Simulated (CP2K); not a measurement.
**CH2N (SMILES C=[N]): a chain of runs**

Aim: the energy (doublet CH2N, RPA@PBE/pcseg-1), then the energy (singlet CH2N+, RPA@PBE/pcseg-1), then the energy (doublet CH2N, RPA@PBE/pcseg-1), then a single-point energy (singlet CH2N+, RPA@PBE/pcseg-1), then a single-point energy (doublet CH2N, RPA@PBE/pcseg-1), then the energy (singlet CH2N+, RPA@PBE/pcseg-1) of CH2N. The setting varied is the vacuum round the molecule. 

The calculation is run with CP2K 2026.2.

4 further runs of the same task are left out: 4 set aside as unsound or not needed.

### Step 1. The system as given

CH2N: 4 atoms, total charge 0, spin state doublet. As SMILES, `C=[N]`. The shape is that of a PBE0-D4/def2-TZVP optimisation.

Bond lengths: C1–N2 1.237 Å, C1–H3 1.099 Å, C1–H4 1.099 Å. Angles: N2–C1–H3 121.4°, N2–C1–H4 121.4°, H3–C1–H4 117.1°.

### Step 2. The energy at RPA@PBE/pcseg-1 (density fitting, minimax 1, quadrature points 10) (run 1)

Input file calc.inp:

```
&global
  project_name calc
  run_type ENERGY
  print_level MEDIUM
&end global

&force_eval
  method QUICKSTEP
  &dft
    basis_set_file_name ./pcseg_1.basis
    potential_file_name POTENTIAL
    auto_basis RI_AUX MEDIUM
    sort_basis EXP
    charge 0
    multiplicity 2
    unrestricted_kohn_sham T
    &qs
      method GAPW
      eps_default 1.0E-10
    &end qs
    &mgrid
      cutoff 280
      rel_cutoff 50
      ngrids 4
    &end mgrid
    # cluster boundary conditions
    &poisson
      periodic NONE
      poisson_solver ANALYTIC
    &end poisson
    # self-consistent field
    &scf
      scf_guess ATOMIC
      eps_scf 1.0E-06
      max_scf 40
      &ot ON
        minimizer DIIS
        preconditioner FULL_ALL
      &end ot
      &outer_scf
        eps_scf 1.0E-06
        max_scf 5
      &end outer_scf
    &end scf
    &xc
      &xc_functional
        &gga_x_pbe
        &end gga_x_pbe
        &gga_c_pbe
        &end gga_c_pbe
      &end xc_functional
      &wf_correlation
        &ri_rpa
          quadrature_points 10
          minimax_quadrature T
          &hf
            fraction 1
            &screening
              eps_schwarz 1.0E-09
              screen_on_initial_p F
            &end screening
            &interaction_potential
              potential_type COULOMB
            &end interaction_potential
            &memory
              max_memory 1750
            &end memory
          &end hf
        &end ri_rpa
        memory 1500
        &integrals
          eri_method OS
        &end integrals
        &low_scaling
        &end low_scaling
      &end wf_correlation
    &end xc
    &print
      &moments
        periodic F
        reference COM
        max_moment 1
      &end moments
      &mo_cubes
        nlumo 3
        nhomo -1
        write_cube F
      &end mo_cubes
      &hirshfeld OFF
      &end hirshfeld
    &end print
  &end dft
  # atoms, cell and kinds
  &subsys
    # vacuum box
    &cell
      abc [angstrom] 9.6 9.7 9.3
      periodic NONE
    &end cell
    &coord
      UNIT bohr
      C     -0.0257003    -0.0208059    -0.0273443
      N      1.3744734     1.1118582     1.4621945
      H     -1.6458759     0.9218084    -0.9199565
      H      0.2971216    -2.0128607    -0.5148748
    &end coord
    &topology
      &center_coordinates
      &end center_coordinates
    &end topology
    &kind C
      basis_set pcseg-1
      potential ALL
    &end kind
    &kind N
      basis_set pcseg-1
      potential ALL
    &end kind
    &kind H
      basis_set pcseg-1
      potential ALL
    &end kind
  &end subsys
&end force_eval
```

Started as:

```
$ OMP_NUM_THREADS=2 cp2k.psmp -i calc.inp -o calc.out
```

Output:

```text
CP2K| version string:                                       CP2K version 2026.2
[...]
 GLOBAL| Method name                                                        CP2K
[...]
 GLOBAL| Run type                                                         ENERGY
[...]
 DFT| Spin unrestricted (spin-polarized) Kohn-Sham calculation               UKS
 DFT| Multiplicity                                                             2
[...]
 DFT| Charge                                                                   0
[...]
 FUNCTIONAL| GGA_X_PBE:
[...]
 FUNCTIONAL| GGA_C_PBE:
[...]
 QS| Method:                                                                GAPW
[...]
 QS| Density cutoff [a.u.]:                                                140.0
[...]
 QS| Relative density cutoff [a.u.]:                                        25.0
[...]
                             - Atoms:                                          4
[...]
                             - Spherical basis functions:                     38
[...]
 Number of electrons:                                                          8
[...]
     1 OT DIIS     0.15E+00    0.5     0.23340174       -87.2696818990 -8.73E+01
[...]
     6 OT DIIS     0.15E+00    0.5     0.00000068       -93.8470834973 -5.60E-10
  *** SCF run converged in     6 steps ***
[...]
  Overlap energy of the core charge distribution:               0.00000588944645
  Self energy of the core charge distribution:                -79.73327127997459
  Core Hamiltonian energy:                                    -13.78137941011731
  Hartree energy:                                              29.79917900127867
  Exchange-correlation energy:                                 -5.27343756893625
[...]
                     Mulliken Population Analysis
 #  Atom  Element  Kind  Atomic population (alpha,beta) Net charge  Spin moment
       1     C        1         2.943722     3.094840    -0.038562    -0.151118
       2     N        2         4.060991     3.137848    -0.198839     0.923143
       3     H        3         0.497622     0.383638     0.118740     0.113983
       4     H        3         0.497665     0.383674     0.118661     0.113991
 # Total charge and spin        8.000000     7.000000     0.000000     1.000000
[...]
  Dipole moment [Debye]
    X= -0.1441893E+01 Y= -0.1166220E+01 Z= -0.1533887E+01  Total=      2.4066438
[...]
 HOMO - LUMO gap [eV] :    4.635050
[...]
 ENERGY| Total FORCE_EVAL ( QS ) energy [hartree]            -93.825757336825802
[...]
```

Wall time 28 s (2 threads of Arm Neoverse V2, shared host); peak memory 0.72 GiB.

### Step 3. The singlet cation: the energy at RPA@PBE/pcseg-1 (density fitting, minimax 1, quadrature points 10) (run 2)

Input file gas.inp:

```
&GLOBAL
  PROJECT_NAME gas
  RUN_TYPE ENERGY
  PRINT_LEVEL MEDIUM
&END GLOBAL
&FORCE_EVAL
  METHOD Quickstep
  &DFT
    BASIS_SET_FILE_NAME ./pcseg_1.basis
    POTENTIAL_FILE_NAME POTENTIAL
    AUTO_BASIS RI_AUX MEDIUM
    SORT_BASIS EXP
    CHARGE 1
    MULTIPLICITY 1
    &QS
      METHOD GAPW
      EPS_DEFAULT 1.0E-10
    &END QS
    &MGRID
      CUTOFF 280
      REL_CUTOFF 50
      NGRIDS 4
    &END MGRID
    &POISSON
      PERIODIC NONE
      POISSON_SOLVER ANALYTIC
    &END POISSON
    &SCF
      SCF_GUESS ATOMIC
      EPS_SCF 1.0E-06
      MAX_SCF 40
      &OT ON
        MINIMIZER DIIS
        PRECONDITIONER FULL_ALL
      &END OT
      &OUTER_SCF
        EPS_SCF 1.0E-06
        MAX_SCF 5
      &END OUTER_SCF
    &END SCF
    &XC
      &XC_FUNCTIONAL
        &GGA_X_PBE
        &END GGA_X_PBE
        &GGA_C_PBE
        &END GGA_C_PBE
      &END XC_FUNCTIONAL
      &WF_CORRELATION
        &RI_RPA
          QUADRATURE_POINTS 10
          MINIMAX_QUADRATURE T
          &HF
            FRACTION 1
            &SCREENING
              EPS_SCHWARZ 1.0E-09
              SCREEN_ON_INITIAL_P F
            &END SCREENING
            &INTERACTION_POTENTIAL
              POTENTIAL_TYPE COULOMB
            &END INTERACTION_POTENTIAL
            &MEMORY
              MAX_MEMORY 1750
            &END MEMORY
          &END HF
        &END RI_RPA
        MEMORY 1500
        &INTEGRALS
          ERI_METHOD OS
        &END INTEGRALS
        &LOW_SCALING
        &END LOW_SCALING
      &END WF_CORRELATION
    &END XC
    &PRINT
      &MOMENTS
        PERIODIC F
        REFERENCE COM
        MAX_MOMENT 1
      &END MOMENTS
      &MO_CUBES
        NLUMO 5
        NHOMO -1
        WRITE_CUBE F
      &END MO_CUBES
      &HIRSHFELD OFF
      &END HIRSHFELD
    &END PRINT
  &END DFT
  &SUBSYS
    &CELL
      ABC [angstrom] 9.6 9.7 9.3
      PERIODIC NONE
    &END CELL
    &COORD
      UNIT bohr
      C     -0.0257003    -0.0208059    -0.0273443
      N      1.3744734     1.1118582     1.4621945
      H     -1.6458759     0.9218084    -0.9199565
      H      0.2971216    -2.0128607    -0.5148748
    &END COORD
    &TOPOLOGY
      &CENTER_COORDINATES
      &END CENTER_COORDINATES
    &END TOPOLOGY
    &KIND C
      BASIS_SET pcseg-1
      POTENTIAL ALL
    &END KIND
    &KIND N
      BASIS_SET pcseg-1
      POTENTIAL ALL
    &END KIND
    &KIND H
      BASIS_SET pcseg-1
      POTENTIAL ALL
    &END KIND
  &END SUBSYS
&END FORCE_EVAL
```

Started as:

```
$ OMP_NUM_THREADS=2 cp2k.psmp -i gas.inp > gas.out 2>&1
```

Output:

```text
CP2K| version string:                                       CP2K version 2026.2
[...]
 GLOBAL| Method name                                                        CP2K
[...]
 GLOBAL| Run type                                                         ENERGY
[...]
 DFT| Spin restricted Kohn-Sham (RKS) calculation                            RKS
 DFT| Multiplicity                                                             1
[...]
 DFT| Charge                                                                   1
[...]
 FUNCTIONAL| GGA_X_PBE:
[...]
 FUNCTIONAL| GGA_C_PBE:
[...]
 QS| Method:                                                                GAPW
[...]
 QS| Density cutoff [a.u.]:                                                140.0
[...]
 QS| Relative density cutoff [a.u.]:                                        25.0
[...]
                             - Atoms:                                          4
[...]
                             - Spherical basis functions:                     38
[...]
 Number of electrons:                                                         14
[...]
     1 OT DIIS     0.15E+00    0.3     0.60858122       -84.0759839246 -8.41E+01
[...]
    36 OT DIIS     0.15E+00    0.3     0.00000096       -93.4598031787 -1.82E-10
  *** SCF run converged in    36 steps ***
[...]
  Overlap energy of the core charge distribution:               0.00000588944645
  Self energy of the core charge distribution:                -79.73327127997459
  Core Hamiltonian energy:                                    -14.34239387174289
  Hartree energy:                                              30.41330733518274
  Exchange-correlation energy:                                 -4.90263205877288
[...]
                     Mulliken Population Analysis
 #  Atom  Element  Kind  Atomic population                           Net charge
       1     C        1          5.876072                              0.123928
       2     N        2          6.785928                              0.214072
       3     H        3          0.668983                              0.331017
       4     H        3          0.669017                              0.330983
 # Total charge                             14.000000                  1.000000
[...]
  Dipole moment [Debye]
    X= -0.2003197E+01 Y= -0.1620383E+01 Z= -0.2130983E+01  Total=      3.3435797
[...]
 HOMO - LUMO gap [eV] :    3.079680
[...]
 ENERGY| Total FORCE_EVAL ( QS ) energy [hartree]            -93.448108528077796
[...]
```

It took 12 s on 2 threads of Arm Neoverse V2, shared host; peak memory 0.62 GiB.

Runs 3 to 5 aren't shown in full; the table further down has their settings and results.

### Step 4. The singlet cation: a single-point energy at RPA@PBE/pcseg-1 (density fitting, minimax 1, quadrature points 10) (run 6)

Input file run.inp:

```
&GLOBAL
 PROJECT_NAME run
 RUN_TYPE ENERGY
 PRINT_LEVEL MEDIUM
&END GLOBAL

&FORCE_EVAL
 METHOD QUICKSTEP
 &DFT
  BASIS_SET_FILE_NAME ./pcseg_1.basis
  POTENTIAL_FILE_NAME POTENTIAL
  AUTO_BASIS RI_AUX MEDIUM
  SORT_BASIS EXP
  CHARGE 1
  &QS
   METHOD GAPW
   EPS_DEFAULT 1.0E-10
  &END QS
  &MGRID
   CUTOFF 280
   REL_CUTOFF 50
   NGRIDS 4
  &END MGRID
  &POISSON
   PERIODIC NONE
   POISSON_SOLVER ANALYTIC
  &END POISSON
  &SCF
   SCF_GUESS ATOMIC
   EPS_SCF 1.0E-06
   MAX_SCF 40
   &OT
    MINIMIZER DIIS
    PRECONDITIONER FULL_ALL
   &END OT
   &OUTER_SCF
    EPS_SCF 1.0E-06
    MAX_SCF 5
   &END OUTER_SCF
  &END SCF
  &XC
   &XC_FUNCTIONAL
    &GGA_X_PBE
    &END GGA_X_PBE
    &GGA_C_PBE
    &END GGA_C_PBE
   &END XC_FUNCTIONAL
   &WF_CORRELATION
    &RI_RPA
     QUADRATURE_POINTS 10
     MINIMAX_QUADRATURE T
     &HF
      FRACTION 1
      &SCREENING
       EPS_SCHWARZ 1.0E-09
      &END SCREENING
      &MEMORY
       MAX_MEMORY 1750
      &END MEMORY
     &END HF
    &END RI_RPA
    MEMORY 1500
    &INTEGRALS
     ERI_METHOD OS
    &END INTEGRALS
    &LOW_SCALING
    &END LOW_SCALING
   &END WF_CORRELATION
  &END XC
  &PRINT
   &MOMENTS
    PERIODIC F
    REFERENCE COM
    MAX_MOMENT 1
   &END MOMENTS
   &MO_CUBES
    NLUMO 5
    NHOMO -1
    WRITE_CUBE F
   &END MO_CUBES
   &HIRSHFELD OFF
   &END HIRSHFELD
  &END PRINT
 &END DFT
 &SUBSYS
  &CELL
   ABC 14.6 14.7 14.3
   PERIODIC NONE
  &END CELL
  &COORD
   UNIT bohr
   C     -0.0257003    -0.0208059    -0.0273443
   N      1.3744734     1.1118582     1.4621945
   H     -1.6458759     0.9218084    -0.9199565
   H      0.2971216    -2.0128607    -0.5148748
  &END COORD
  &TOPOLOGY
   &CENTER_COORDINATES
   &END CENTER_COORDINATES
  &END TOPOLOGY
  &KIND C
   BASIS_SET pcseg-1
   POTENTIAL ALL
  &END KIND
  &KIND N
   BASIS_SET pcseg-1
   POTENTIAL ALL
  &END KIND
  &KIND H
   BASIS_SET pcseg-1
   POTENTIAL ALL
  &END KIND
 &END SUBSYS
&END FORCE_EVAL
```

Started as:

```
$ OMP_NUM_THREADS=2 cp2k.psmp -i run.inp > run.out 2>&1
```

Output:

```text
CP2K| version string:                                       CP2K version 2026.2
[...]
 GLOBAL| Method name                                                        CP2K
[...]
 GLOBAL| Run type                                                         ENERGY
[...]
 DFT| Spin restricted Kohn-Sham (RKS) calculation                            RKS
 DFT| Multiplicity                                                             1
[...]
 DFT| Charge                                                                   1
[...]
 FUNCTIONAL| GGA_X_PBE:
[...]
 FUNCTIONAL| GGA_C_PBE:
[...]
 QS| Method:                                                                GAPW
[...]
 QS| Density cutoff [a.u.]:                                                140.0
[...]
 QS| Relative density cutoff [a.u.]:                                        25.0
[...]
                             - Atoms:                                          4
[...]
                             - Spherical basis functions:                     38
[...]
 Number of electrons:                                                         14
[...]
     1 OT DIIS     0.15E+00    1.2     0.60874914       -84.0716855149 -8.41E+01
[...]
    36 OT DIIS     0.15E+00    1.3     0.00000095       -93.4595957017 -1.78E-10
  *** SCF run converged in    36 steps ***
[...]
  Overlap energy of the core charge distribution:               0.00000588944645
  Self energy of the core charge distribution:                -79.73327127997459
  Core Hamiltonian energy:                                    -14.34079466545684
  Hartree energy:                                              30.41220765044983
  Exchange-correlation energy:                                 -4.90305498125563
[...]
                     Mulliken Population Analysis
 #  Atom  Element  Kind  Atomic population                           Net charge
       1     C        1          5.879811                              0.120189
       2     N        2          6.785712                              0.214288
       3     H        3          0.667236                              0.332764
       4     H        3          0.667240                              0.332760
 # Total charge                             14.000000                  1.000000
[...]
  Dipole moment [Debye]
    X= -0.2005106E+01 Y= -0.1621952E+01 Z= -0.2133034E+01  Total=      3.3467914
[...]
 HOMO - LUMO gap [eV] :    3.081766
[...]
 ENERGY| Total FORCE_EVAL ( QS ) energy [hartree]            -93.447878189501154
[...]
```

It took 49 s on 2 threads of Arm Neoverse V2, shared host; peak memory 1.3 GiB.

### Step 5. All runs side by side

```
run  vacuum round the molecule  virtuals after ot  partner  energy (Eh)  HOMO energy (eV)  LUMO energy (eV)  correlation energy (mEh)  wall time
  1                          4                  3     base   -93.825757             -6.03             -3.78                    -439.5       28 s
  2                          4                  5   cation   -93.448109            -18.07            -14.99                    -452.1       12 s
  3                          5                  3     base   -93.824828             -6.00             -3.74                    -439.3       66 s
  4                          5                  5   cation   -93.447879            -18.06            -14.98                    -452.1       27 s
  5                        6.5                  3     base   -93.824812             -5.99             -3.74                    -439.3    1.9 min
  6                        6.5                  5   cation   -93.447878            -18.06            -14.98                    -452.1       49 s
```

### Step 6. Summary of results

| quantity | value |
| --- | --- |
| singlet cation, run 6: total energy | -93.44788 Eh |
| singlet cation, run 6: HOMO energy (PBE Kohn–Sham orbitals) | -18.06 eV |
| singlet cation, run 6: LUMO energy (PBE Kohn–Sham orbitals) | -14.98 eV |
| singlet cation, run 6: HOMO–LUMO gap (PBE Kohn–Sham orbitals) | 3.08 eV |
| singlet cation, run 6: RPA correlation energy | -452.1 mEh |

All runs together took 5 min, the longest 1.9 min.
